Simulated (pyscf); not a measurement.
Single points on ωB97X-D3(BJ)/def2-SVP structures (PySCF, gas phase).

Problem. What is the homolytic dissociation enthalpy (298 K, ωB97M-D3(BJ)/def2-TZVP) of the C–O bond of H₃C–O–Mo(=O)–OH [singlet], to CH₃• + [O=Mo(=O)–OH]•?

Solution. C–O to CH₃• + [O=Mo(=O)–OH]•: 36.6 kcal/mol. The 7 functionals that were run give +21.2 (r²SCAN) to +38.4 kcal/mol (M06-2X). The oxygen that loses the methyl group forms a second Mo=O bond, so the metal fragment is formally a Mo(V) radical. H₃C–O–Mo(=O)–OH [singlet] lies 30.8 kcal/mol over its isomer H₃C–Mo(=O)(=O)–OH (electronic energy, ωB97M-D3(BJ)/def2-TZVP). Other isomers of [O=Mo(=O)–OH]• were not searched in full and may lie lower. Open-shell species with a d-block atom are single-reference here; other states, and whether the spin sits on metal or ligand, were not checked. Elements past Kr carry the def2 core potentials, without spin-orbit coupling.
